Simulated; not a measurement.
Input (CCSD(T)/def2-QZVPP):

Input:
```yaml
crystal:
  periodic: [false, false, false]
  atoms:
    - {symbol: C, position_ang: [0.68557570, 0.01996936, -0.04302839]}
    - {symbol: O, position_ang: [-0.67114813, -0.11794294, 0.00291587]}
    - {symbol: H, position_ang: [-1.09096757, 0.74480543, -0.08162056]}
    - {symbol: H, position_ang: [1.12524882, 0.98016746, 0.19378078]}
    - {symbol: H, position_ang: [1.22144963, -0.90124554, 0.12268310]}
basis:
  gaussian:
    orbitals: def2-QZVPP.json
magnetization: {spin_polarized: true, initial_magnetization: 1}
correlation: {method: ccsd_t, electrons: outside_noble_gas}
```

From its output:

```
1240 factors; integrals over basis functions are off by at most 9.5e-4 eV
mean field: 0.64 GiB planned
mean field evaluation 1: about -3113.3867 eV, gradient 1.9e1 eV
mean field evaluation 2: about -3113.3872 eV, gradient 1.9e1 eV
mean field evaluation 4: about -3114.9341 eV, gradient 2.6e0 eV
mean field evaluation 8: about -3114.9954 eV, gradient 2.1e-1 eV
mean field evaluation 16: about -3114.9808 eV, gradient 8.3e-1 eV
mean field evaluation 32: about -3110.3466 eV, gradient 3.7e-2 eV
mean field -3114.99649615 eV, -114.4740098131 hartree, gradient 1.3e-6 eV, S^2 0.762370; 0 other end points of the search recorded, 0 dependent functions left out
2 core orbitals not correlated
reference -3114.99649615 eV, -114.4740098131 hartree; 7, 6 occupied and 195, 196 virtual orbitals, 1240 factors
too little memory for Intel AMX tiles; the run may be slower
second order -11.47429817 eV of doubles, -0.00000000 eV of singles
Unfinished report: …
Error: with its amplitudes the run needs 2.21 GiB of memory by its plan, which may be too low or too high, and 2.13 GiB are given; with 4 as "diis_vectors", this plan would fit. The run may then fail to converge or may end on another solution, and other counts may fit too
```

The run crashed.
